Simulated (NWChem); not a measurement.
# BNH3F (SMILES NBF): levels of theory compared

Aim: a comparison of 5 runs (HF/3-21G, HF/pcseg-1, B3LYP/6-31G*, PBE0/6-311+G**) of BNH3F. 

The results are computed with NWChem 7.3.0.

## (1) Starting point

BNH3F has 6 atoms, charge 0, and is taken as a singlet. SMILES: `NBF`. The coordinates come from a PBE0-D4/def2-TZVP relaxation.

Bond lengths: N1–B2 1.389 Å, B2–F3 1.337 Å, N1–H4 1.004 Å, N1–H5 1.006 Å, B2–H6 1.196 Å. Angles: N1–B2–F3 119.2°, N1–B2–H6 121.8°, F3–B2–H6 119.0°, B2–N1–H4 122.4°, B2–N1–H5 122.9°, H4–N1–H5 114.6°.

## (2) Energy and forces at HF/3-21G (run 1)

run.py reads:

```python
from ase import Atoms
from ase.calculators.nwchem import NWChem

mol = Atoms(['N', 'B', 'F', 'H', 'H', 'H'], positions=[
    [-0.426400, 0.101100, -0.582100],
    [0.415700, -0.151700, 0.493800],
    [0.446700, 0.710400, 1.515900],
    [-0.487800, -0.513300, -1.373400],
    [-1.022000, 0.910700, -0.632200],
    [1.115700, -1.121200, 0.531800],
])

calc = NWChem(
    label='bfh3n',
    theory='scf',
    memory='2200 mb',
    basis='3-21G',
    basispar='spherical bse',
    scf={'nopen': '0', 'rhf': None, 'thresh': '1e-08', 'maxiter': '80', 'print': 'low'},
)
mol.calc = calc

forces = mol.get_forces()
print("Total energy (eV):", round(mol.get_potential_energy(), 6))
print("forces (eV/A):")
for s, f in zip(mol.symbols, forces):
    print(f"{s:2s} {f[0]:10.5f} {f[1]:10.5f} {f[2]:10.5f}")
```

Launch:

```
$ export ASE_NWCHEM_COMMAND="nwchem PREFIX.nwi > PREFIX.nwo"
$ python run.py
```

The log of the run:

```text
Total energy (eV): -4883.149151
forces (eV/A):
N    -0.46048    0.04181   -0.69605
B     0.39374   -0.97388   -0.46280
F     0.09385    0.72454    0.96828
H    -0.00082    0.15684    0.17437
H     0.15756   -0.20085    0.02880
H    -0.18389    0.25156   -0.01255
```

The calculator wrote bfh3n.nwi:

```
title "bfh3n"

permanent_dir bfh3n

scratch_dir bfh3n

start bfh3n

geometry units angstrom nocenter noautosym noautoz
  N  -4.2640000000000000e-01 1.0110000000000000e-01 -5.8209999999999995e-01
  B  4.1570000000000001e-01 -1.5170000000000000e-01 4.9380000000000002e-01
  F  4.4669999999999999e-01 7.1040000000000003e-01 1.5159000000000000e+00
  H  -4.8780000000000001e-01 -5.1329999999999998e-01 -1.3734000000000000e+00
  H  -1.0220000000000000e+00 9.1069999999999995e-01 -6.3219999999999998e-01
  H  1.1156999999999999e+00 -1.1212000000000000e+00 5.3180000000000005e-01
end

memory 2200 mb

basis spherical bse noprint
   * library 3-21G
end

scf
  nopen 0
  rhf
  thresh 1e-08
  maxiter 80
  print low
end

task scf gradient
```

bfh3n.nwo:

```text
Northwest Computational Chemistry Package (NWChem) 7.3.0
             --------------------------------------------------------

           Job information
           ---------------

    nwchem branch   = 7.3.0
    use scalapack   = T
    input           = bfh3n.nwi
    prefix          = bfh3n.
    data base       = bfh3n/bfh3n.db
    status          = startup
    nproc           =        1

           Memory information
           ------------------

    heap     =     72089596 doubles =      550.0 Mbytes
    stack    =     72089601 doubles =      550.0 Mbytes
    global   =    144179200 doubles =     1100.0 Mbytes (distinct from heap & stack)
    total    =    288358397 doubles =     2200.0 Mbytes
    verify   = yes
    hardfail = no

           Directory information
           ---------------------

  0 permanent = bfh3n
  0 scratch   = bfh3n

                                NWChem Input Module
                                -------------------

                                       bfh3n
                                       -----

[... 27 lines left out ...]
            Nuclear Dipole moment (a.u.)
[... 62 lines left out ...]
 Forming initial guess at       0.0s

 Starting SCF solution at       0.1s

       Final RHF  results
       ------------------

         Total SCF energy =   -179.452422844364
      One-electron energy =   -376.733383746340
      Two-electron energy =    132.100333811254
 Nuclear repulsion energy =     65.180627090722

        Time for solution =      0.5s

                              NWChem Gradients Module
                              -----------------------

                         RHF ENERGY GRADIENTS

    atom               coordinates                        gradient
                 x          y          z           x          y          z
   1 N      -0.805779   0.191051  -1.100009    0.008955  -0.000813   0.013536
   2 B       0.785559  -0.286671   0.933147   -0.007657   0.018939   0.009000
   3 F       0.844141   1.342461   2.864636   -0.001825  -0.014090  -0.018830
   4 H      -0.921808  -0.969996  -2.595350    0.000016  -0.003050  -0.003391
   5 H      -1.931300   1.720973  -1.194685   -0.003064   0.003906  -0.000560
   6 H       2.108367  -2.118761   1.004956    0.003576  -0.004892   0.000244

 Task  times  cpu:        0.8s     wall:        0.8s
 Total times  cpu:        0.8s     wall:        0.8s
```

Run time: 2.1 s. Hardware: 1 thread of Intel Xeon Platinum 8259CL at 2.50GHz (Skylake/Cascade Lake), shared host; peak memory 0.1 GiB.

## (3) Energy and forces at HF/pcseg-1 (run 2)

run.py reads:

```python
from ase import Atoms
from ase.calculators.nwchem import NWChem

molecule = Atoms(['N', 'B', 'F', 'H', 'H', 'H'], positions=[
    [-0.426400, 0.101100, -0.582100],
    [0.415700, -0.151700, 0.493800],
    [0.446700, 0.710400, 1.515900],
    [-0.487800, -0.513300, -1.373400],
    [-1.022000, 0.910700, -0.632200],
    [1.115700, -1.121200, 0.531800],
])

calc = NWChem(
    label='sp',
    theory='scf',
    memory='2200 mb',
    basis='pcseg-1',
    basispar='spherical bse',
    scf={'nopen': '0', 'rhf': None, 'thresh': '1e-08', 'maxiter': '80'},
)
molecule.calc = calc

forces = molecule.get_forces()
e = molecule.get_potential_energy()
print(f"E = {e:.6f} eV")
print("forces (eV/A):")
for s, f in zip(molecule.symbols, forces):
    print(f"{s:2s} {f[0]:10.5f} {f[1]:10.5f} {f[2]:10.5f}")
print("dipole (e A):", molecule.get_dipole_moment().round(4))
```

Launch:

```
$ export ASE_NWCHEM_COMMAND="nwchem PREFIX.nwi > PREFIX.nwo"
$ python run.py
```

The log of the run:

```text
E = -4908.289112 eV
forces (eV/A):
N    -0.19319    0.08269   -0.21849
B     0.07472   -0.04314    0.07137
F    -0.01414   -0.15607   -0.19916
H     0.01265    0.24976    0.30092
H     0.23541   -0.32267    0.01743
H    -0.11539    0.18944    0.02792
dipole (e A): [-0.218  -0.1019 -0.4672]
```

The calculator wrote sp.nwi:

```
title "sp"

permanent_dir sp

scratch_dir sp

start sp

geometry units angstrom nocenter noautosym noautoz
  N  -4.2640000000000000e-01 1.0110000000000000e-01 -5.8209999999999995e-01
  B  4.1570000000000001e-01 -1.5170000000000000e-01 4.9380000000000002e-01
  F  4.4669999999999999e-01 7.1040000000000003e-01 1.5159000000000000e+00
  H  -4.8780000000000001e-01 -5.1329999999999998e-01 -1.3734000000000000e+00
  H  -1.0220000000000000e+00 9.1069999999999995e-01 -6.3219999999999998e-01
  H  1.1156999999999999e+00 -1.1212000000000000e+00 5.3180000000000005e-01
end

memory 2200 mb

basis spherical bse noprint
   * library pcseg-1
end

scf
  nopen 0
  rhf
  thresh 1e-08
  maxiter 80
end

task scf gradient
```

sp.nwo, shortened:

```text
[...]
      One-electron energy =   -377.809454732085
[... 1 line left out ...]
 Nuclear repulsion energy =     65.180627090722
[... 30 lines left out ...]
                       ROHF Final Molecular Orbital Analysis
[... 197 lines left out ...]
                              NWChem Gradients Module
[...]
  wavefunction    =   RHF
                         RHF ENERGY GRADIENTS
    atom               coordinates                        gradient
                 x          y          z           x          y          z
   1 N      -0.805779   0.191051  -1.100009    0.003757  -0.001608   0.004249
   2 B       0.785559  -0.286671   0.933147   -0.001453   0.000839  -0.001388
   3 F       0.844141   1.342461   2.864636    0.000275   0.003035   0.003873
   4 H      -0.921808  -0.969996  -2.595350   -0.000246  -0.004857  -0.005852
   5 H      -1.931300   1.720973  -1.194685   -0.004578   0.006275  -0.000339
   6 H       2.108367  -2.118761   1.004956    0.002244  -0.003684  -0.000543
[...]
```

Run time: 7.2 s. Hardware: 1 thread of Intel Xeon Platinum 8259CL at 2.50GHz (Skylake/Cascade Lake), shared host; peak memory 0.1 GiB.

Runs 3 to 4 aren't shown in full; the table further down has their settings and results.

## (4) Energy and gradient at PBE0/6-311+G(d,p) (run 5)

input.xyz reads:

```xyz
6

N     -0.426400     0.101100    -0.582100
B      0.415700    -0.151700     0.493800
F      0.446700     0.710400     1.515900
H     -0.487800    -0.513300    -1.373400
H     -1.022000     0.910700    -0.632200
H      1.115700    -1.121200     0.531800
```

input.nw reads:

```
start input
memory total 2200 mb
geometry units angstrom noautosym nocenter noautoz
   load format xyz input.xyz
end
basis spherical bse
   N library 6-311+G**
   B library 6-311+G**
   F library 6-311+G**
   H library 6-311+G**
end
dft
   xc pbe0
   grid xfine
   convergence energy 1e-08
   iterations 100
   mulliken
end
task dft gradient
```

Launch:

```
$ nwchem input.nw > input.out
```

The log of the run:

```text
[...]
          Wavefunction type:  closed shell.
          No. of atoms     :     6
          No. of electrons :    24
[...]
          Charge           :     0
          Spin multiplicity:     1
[...]
          AO basis - number of functions:    84
[...]
              XC Information
              --------------
                         PBE0 Method XC Functional
                     Hartree-Fock (Exact) Exchange  0.250
          PerdewBurkeErnzerhof Exchange Functional  0.750
            Perdew 1991 LDA Correlation Functional  1.000 local
           PerdewBurkeErnz. Correlation Functional  1.000 non-local
[...]
 d= 0,ls=0.0,diis     1   -181.1477124222 -2.46D+02  8.08D-03  5.90D-01     3.7
[...]
 d= 0,ls=0.0,diis    10   -181.2089878382 -3.86D-11  7.26D-08  1.97D-10    30.8
         Total DFT energy =     -181.208987838220
      One electron energy =     -378.024462800156
           Coulomb energy =      154.066683443560
    Exchange-Corr. energy =      -22.431835572346
 Nuclear repulsion energy =       65.180627090722
[...]
      Total Density - Mulliken Population Analysis
     ---------------------------------------------
    Atom       Charge   Shell Charges
 -----------   ------   -------------------------------------------------------
    1 N    7     7.59   1.10  0.90  0.80  0.84  1.84  0.61  1.33  0.01  0.15  0.01
    2 B    5     4.81   1.13  0.86  0.49  0.64  0.93  0.29  0.24  0.02  0.01  0.21
    3 F    9     9.11   1.08  0.92  1.17  1.08  2.38  0.86  1.65 -0.11  0.08  0.00
    4 H    1     0.74   0.27  0.42  0.01  0.05
    5 H    1     0.73   0.27  0.41  0.01  0.05
    6 H    1     1.02   0.26  0.57  0.18  0.01
[...]
  wavefunction    = closed shell
                         DFT ENERGY GRADIENTS
    atom               coordinates                        gradient
                 x          y          z           x          y          z
   1 N      -0.805779   0.191051  -1.100009    0.000258  -0.000205   0.000179
   2 B       0.785559  -0.286671   0.933147   -0.001432   0.004738   0.003037
   3 F       0.844141   1.342461   2.864636    0.000022  -0.003640  -0.004060
   4 H      -0.921808  -0.969996  -2.595350   -0.000036   0.000961   0.001040
   5 H      -1.931300   1.720973  -1.194685    0.000665  -0.001124  -0.000205
   6 H       2.108367  -2.118761   1.004956    0.000524  -0.000730   0.000008
[...]
```

It took 40 s on 1 thread of Intel Xeon Platinum 8259CL at 2.50GHz (Skylake/Cascade Lake), shared host; peak memory 0.13 GiB.

## (5) Overview of the runs

```csv
run,level,iteration cap,module,energy (Eh),largest force (eV/Å),wall time
1,HF/3-21G,80,scf,-179.452423,1.213,2.1 s
2,HF/pcseg-1,80,scf,-180.376299,0.400,7.2 s
3,B3LYP/6-31G* (spherical functions),100,dft,-181.343501,0.296,19 s
4,B3LYP/6-31G* (Cartesian functions),100,dft,-181.346244,0.273,19 s
5,PBE0/6-311+G**,100,dft,-181.208988,0.299,40 s
```

## (6) What came out

| quantity | value |
| --- | --- |
| run 5: total energy | -181.20899 Eh |
| run 5: dipole moment | 2.48 D |
| run 5: HOMO energy | -8.63 eV |
| run 5: LUMO energy | 0.08 eV |
| run 5: HOMO–LUMO gap | 8.71 eV |
| run 5: largest force on an atom | 0.299 eV/Å |

In words: Over runs 2, 3, 4, 5 the dipole moment (its size) runs from 2.39 D (B3LYP/6-31G*) to 2.52 D (HF/pcseg-1). The two ends differ in method and basis. Over runs 2, 3, 4, 5 the HOMO–LUMO gap runs from 8.71 eV (PBE0/6-311+G**) to 16.61 eV (HF/pcseg-1). Totals of different functionals can't be ranked against each other. All runs together took 87 s, the longest 40 s.
